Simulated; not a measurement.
# CNO−: energies up the ladder, part 2 of 2

Wanted for CNO−: energies up the ladder. Charge -1.

Gaussian bases. Earlier steps stand in the parts before.

**8. Single point, wB97M-V/def2-TZVPPD**

File input.yaml:

```yaml
crystal:
  periodic: [false, false, false]
  atoms:
    - { symbol: "N", position_ang: [0.0, 0.0, -1.19736532] }
    - { symbol: C, position_ang: [0.0, 0.0, -0.01197781] }
    - { symbol: O, position_ang: [0.0, 0.0, 1.20934313] }
total_charge: -1
basis:
  gaussian: { orbitals: def2-TZVPPD.json }
hamiltonian:
  xc: { name: wB97M-V }
```

Run with:

```console
$ dft run input.yaml --threads 2 --pin off --max-ram 5120MiB --backend cpu --events-out ev --progress --plain --runs-dir out
```

Log (excerpt; [...] marks lines left out):

```text
Warning: RAYON_NUM_THREADS=2 ignored (pool sized by the plan → 2); use --threads N
[...]
Functional definition: wB97M-V
[...]
  gx(w, u) = 1 - cx + cx01*u + cx10*w
  gss(w, u) = css00 + css04*u^4 + css10*w + css20*w^2 + css43*w^4*u^3
  gos(w, u) = cos00 + cos10*w + (cos20 + cos21*u)*w^2 + (cos60 + cos61*u)*w^6
[...]
      + integral(e_c_pw_mod_opposite_spin*gos(b97_w_opposite, b97_u_opposite)) + vv10(b, c)
537 factors; their error is unknown
138 factors; integrals over basis functions are off by at most 7.3e-5 eV
[...]
mean field -4575.79783149 eV, -168.1574687200 hartree, gradient 1.5e-5 eV, S^2 0.000000; 0 other end points of the search recorded, 0 dependent functions left out
reference -4575.79787684 eV, -168.1574703866 hartree; 11, 11 occupied and 103, 103 virtual orbitals, 537 factors
Total energy: -4575.79787684 eV, -168.1574703866 hartree
```

It took 1.8 s on 2 threads of Oxide Virtual Turin-like (Zen 5), shared host; peak memory 0.19 GiB.

**9. Single point, B2PLYP/def2-TZVPPD**

input.yaml: that of step 8 with these lines changed.

```diff
@@ -10,2 +10,2 @@
 hamiltonian:
-  xc: { name: wB97M-V }
+  xc: { name: B2PLYP }
```

Run with:

```console
$ dft run input.yaml --threads 2 --pin off --max-ram 5120MiB --backend cpu --events-out ev --progress --plain --runs-dir out
```

Log (excerpt; [...] marks lines left out):

```text
Warning: RAYON_NUM_THREADS=2 ignored (pool sized by the plan → 2); use --threads N
[...]
Functional definition: B2PLYP
[...]
721 factors; integrals over basis functions are off by at most 1.3e-3 eV
[...]
mean field -4568.60629407 eV, -167.8931845944 hartree, gradient 3.3e-6 eV, S^2 0.000000; 0 other end points of the search recorded, 0 dependent functions left out
3 core orbitals not correlated: weight in the atoms' cores, before any rotation towards them, 1.000 or more for the frozen orbitals, at most 0.000 for the correlated occupied ones
reference -4568.60642787 eV, -167.8931895117 hartree; 8, 8 occupied and 103, 103 virtual orbitals, 721 factors
second order -19.69754746 eV of doubles, -0.00000000 eV of singles
Total energy: -4573.92476569 eV, -168.0886348215 hartree
```

Run time: 1.5 s. Hardware: 2 threads of Oxide Virtual Turin-like (Zen 5), shared host; peak memory 0.16 GiB.

**10. Single point, LDA/def2-TZVPPD**

input.yaml: that of step 9 with these lines changed.

```diff
@@ -10,2 +10,2 @@
 hamiltonian:
-  xc: { name: B2PLYP }
+  xc: lda
```

Run with:

```console
$ dft run input.yaml --threads 2 --pin off --max-ram 5120MiB --backend cpu --events-out ev --progress --plain --runs-dir out
```

Log:

```text
Warning: RAYON_NUM_THREADS=2 ignored (pool sized by the plan → 2); use --threads N
Engine: dft, x86_64-unknown-linux-gnu
Functional definition: SPW92
  exchange = slater_x
  correlation = pw_c
537 factors; their error is unknown
mean field evaluation 1: about -4537.3297 eV, gradient 4.5e1 eV
mean field evaluation 2: about -4496.3987 eV, gradient 1.4e2 eV
mean field evaluation 4: about -4541.1009 eV, gradient 1.0e1 eV
mean field evaluation 8: about -4541.2767 eV, gradient 2.0e-1 eV
mean field evaluation 16: about -4541.2767 eV, gradient 1.2e-5 eV
mean field -4541.27674935 eV, -166.8888423508 hartree, gradient 1.2e-5 eV, S^2 0.000000; 0 other end points of the search recorded, 0 dependent functions left out
reference -4541.27678459 eV, -166.8888436456 hartree; 11, 11 occupied and 103, 103 virtual orbitals, 537 factors
Total energy: -4541.27678459 eV, -166.8888436456 hartree
```

It took 0.54 s on 2 threads of Oxide Virtual Turin-like (Zen 5), shared host; peak memory 0.1 GiB.

**11. Single point, PBE0-D4/def2-SVPD**

input.yaml: that of step 10 with these lines changed.

```diff
@@ -8,4 +8,5 @@
 basis:
-  gaussian: { orbitals: def2-TZVPPD.json }
+  gaussian: { orbitals: def2-SVPD }
 hamiltonian:
-  xc: lda
+  xc: pbe0
+  dispersion: d4
```

Run with:

```console
$ dft run input.yaml --threads 2 --pin off --max-ram 5120MiB --backend cpu --events-out ev --progress --plain --runs-dir out
```

Log:

```text
Warning: RAYON_NUM_THREADS=2 ignored (pool sized by the plan → 2); use --threads N
Engine: dft, x86_64-unknown-linux-gnu
Functional definition: PBE0
  parameter a = 0.25
  parameter kappa = 0.804
  parameter beta = 0.06672455060314922
  exchange = (1 - a)*pbe_x(kappa = kappa, mu = beta*pi^2/3) + a*exact_x
  correlation = pbe_c(beta = beta)
529 factors; their error is unknown
mean field evaluation 1: about -4564.4976 eV, gradient 3.2e1 eV
mean field evaluation 2: about -4554.4188 eV, gradient 7.6e1 eV
mean field evaluation 4: about -4566.6891 eV, gradient 3.7e0 eV
mean field evaluation 8: about -4566.7129 eV, gradient 1.1e-2 eV
mean field -4566.71800351 eV, -167.8237911965 hartree, gradient 2.2e-5 eV, S^2 0.000000; 0 other end points of the search recorded, 0 dependent functions left out
reference -4566.71802918 eV, -167.8237921396 hartree; 11, 11 occupied and 52, 52 virtual orbitals, 529 factors
Total energy: -4566.75013197 eV, -167.8249718955 hartree
```

Wall time 0.38 s (2 threads of Oxide Virtual Turin-like (Zen 5), shared host); peak memory 0.1 GiB.

**12. Single point, PBE-D4/def2-SVPD**

input.yaml: that of step 11 with these lines changed.

```diff
@@ -10,3 +10,3 @@
 hamiltonian:
-  xc: pbe0
+  xc: pbe
   dispersion: d4
```

Run with:

```console
$ dft run input.yaml --threads 2 --pin off --max-ram 5120MiB --backend cpu --events-out ev --progress --plain --runs-dir out
```

Log:

```text
Warning: RAYON_NUM_THREADS=2 ignored (pool sized by the plan → 2); use --threads N
Engine: dft, x86_64-unknown-linux-gnu
Functional definition: PBE
  parameter kappa = 0.804
  parameter beta = 0.06672455060314922
  exchange = pbe_x(kappa = kappa, mu = beta*pi^2/3)
  correlation = pbe_c(beta = beta)
529 factors; their error is unknown
mean field evaluation 1: about -4564.2713 eV, gradient 3.6e1 eV
mean field evaluation 2: about -4536.6914 eV, gradient 1.1e2 eV
mean field evaluation 4: about -4566.9406 eV, gradient 8.1e0 eV
mean field evaluation 8: about -4567.0217 eV, gradient 1.5e-1 eV
mean field evaluation 16: about -4567.0217 eV, gradient 7.0e-6 eV
mean field -4567.02173578 eV, -167.8349531516 hartree, gradient 7.0e-6 eV, S^2 0.000000; 0 other end points of the search recorded, 0 dependent functions left out
reference -4567.02176830 eV, -167.8349543466 hartree; 11, 11 occupied and 52, 52 virtual orbitals, 529 factors
Total energy: -4567.06113232 eV, -167.8364009476 hartree
```

It took 0.44 s on 2 threads of Oxide Virtual Turin-like (Zen 5), shared host; peak memory 0.092 GiB.

**13. Single point, CCSD(T)/def2-TZVPPD**

input.yaml: that of step 12 with these lines changed.

```diff
@@ -8,5 +8,4 @@
 basis:
-  gaussian: { orbitals: def2-SVPD }
-hamiltonian:
-  xc: pbe
-  dispersion: d4
+  gaussian: { orbitals: def2-TZVPPD.json }
+correlation:
+  method: ccsd_t
```

Run with:

```console
$ dft run input.yaml --threads 2 --pin off --max-ram 5120MiB --backend cpu --events-out ev --progress --plain --runs-dir out
```

Log (excerpt; [...] marks lines left out):

```text
Warning: RAYON_NUM_THREADS=2 ignored (pool sized by the plan → 2); use --threads N
[...]
Functional definition: HF
[...]
721 factors; integrals over basis functions are off by at most 1.3e-3 eV
[...]
mean field -4551.90617306 eV, -167.2794664672 hartree, gradient 1.6e-6 eV, S^2 0.000000; 0 other end points of the search recorded, 0 dependent functions left out
3 core orbitals not correlated: weight in the atoms' cores, before any rotation towards them, 1.000 or more for the frozen orbitals, at most 0.000 for the correlated occupied ones
reference -4551.90617306 eV, -167.2794664672 hartree; 8, 8 occupied and 103, 103 virtual orbitals, 721 factors
second order -15.93408797 eV of doubles, -0.00000000 eV of singles
cycle   1  -15.13614419 eV  change    8.0e-1 eV  update   1.1e-1
[...]
cycle   9  -15.72581929 eV  change   -1.9e-5 eV  update   1.6e-5
perturbative correction -0.81581413 eV, -0.0299806163 hartree
Total energy: -4568.44780648 eV, -167.8873602830 hartree
```

It took 2.8 s on 2 threads of Oxide Virtual Turin-like (Zen 5), shared host; peak memory 0.4 GiB.

**14. Single point, CCSD(T)/def2-QZVPPD**

input.yaml: that of step 13 with these lines changed.

```diff
@@ -8,3 +8,3 @@
 basis:
-  gaussian: { orbitals: def2-TZVPPD.json }
+  gaussian: { orbitals: def2-QZVPPD.json }
 correlation:
```

Run with:

```console
$ dft run input.yaml --threads 2 --pin off --max-ram 5120MiB --backend cpu --events-out ev --progress --plain --runs-dir out
```

Log (excerpt; [...] marks lines left out):

```text
Warning: RAYON_NUM_THREADS=2 ignored (pool sized by the plan → 2); use --threads N
[...]
Functional definition: HF
[...]
1159 factors; integrals over basis functions are off by at most 8.9e-4 eV
[...]
mean field -4552.08931367 eV, -167.2861967604 hartree, gradient 7.5e-7 eV, S^2 0.000000; 0 other end points of the search recorded, 0 dependent functions left out
3 core orbitals not correlated: weight in the atoms' cores, before any rotation towards them, 1.000 or more for the frozen orbitals, at most 0.000 for the correlated occupied ones
reference -4552.08931367 eV, -167.2861967604 hartree; 8, 8 occupied and 181, 181 virtual orbitals, 1159 factors
second order -17.03758991 eV of doubles, -0.00000000 eV of singles
cycle   1  -16.05920671 eV  change    9.8e-1 eV  update   1.2e-1
[...]
cycle  10  -16.66837631 eV  change   -3.0e-6 eV  update   7.0e-6
perturbative correction -0.89153077 eV, -0.0327631514 hartree
Total energy: -4569.64922075 eV, -167.9315114431 hartree
```

Run time: 11 s. Hardware: 2 threads of Oxide Virtual Turin-like (Zen 5), shared host; peak memory 1.2 GiB.

**15. Extrapolation to the basis-set limit**

CCSD(T)/CBS estimate, frozen core: CCSD(T) correlation extrapolated, from def2-TZVPPD and def2-QZVPPD: mean field -4552.1145 eV, total -4570.4287 eV. The exponents are 7.88 (mean field) and 2.97 (correlation).

**16. Geometries side by side**

```
              level  N1–C2 (Å)  C2–O3 (Å)  rotational constants (MHz)  highest frequency (cm⁻¹)  CPU time
PBE0-D4/def2-TZVPPD     1.1854     1.2213                       11664                      2239     8.9 s
```

Constants are for the commonest isotopes at the equilibrium geometry; times are CPU times of the relaxations.

**17. Total energies**

```
                level  energy (eV)  CPU time
   PBE-D4/def2-TZVPPD   -4572.1471       1 s
r2SCAN-D4/def2-TZVPPD   -4574.6267     1.7 s
 B3LYP-D4/def2-TZVPPD   -4577.1344     1.4 s
  wB97M-V/def2-TZVPPD   -4575.7979     3.3 s
   B2PLYP/def2-TZVPPD   -4573.9248     2.6 s
      LDA/def2-TZVPPD   -4541.2768    0.83 s
    PBE0-D4/def2-SVPD   -4566.7501    0.57 s
     PBE-D4/def2-SVPD   -4567.0611    0.66 s
  CCSD(T)/def2-TZVPPD   -4568.4478       5 s
  CCSD(T)/def2-QZVPPD   -4569.6492      21 s
          CCSD(T)/CBS   -4570.4287         -
```

**18. Outcome**

What follows sums up all 2 parts.

| quantity | value |
| --- | --- |
| N1–C2 at PBE0-D4/def2-TZVPPD | 1.185 Å |
| C2–O3 at PBE0-D4/def2-TZVPPD | 1.221 Å |
| frequencies at PBE0-D4/def2-TZVPPD | 651 to 2239 cm⁻¹ |
| energy at CCSD(T)/CBS | -4570.429 eV |

What this shows: No mode is imaginary, so the geometry is a minimum. These totals serve in differences with atoms or fragments at the same level; alone they don't rank the methods.
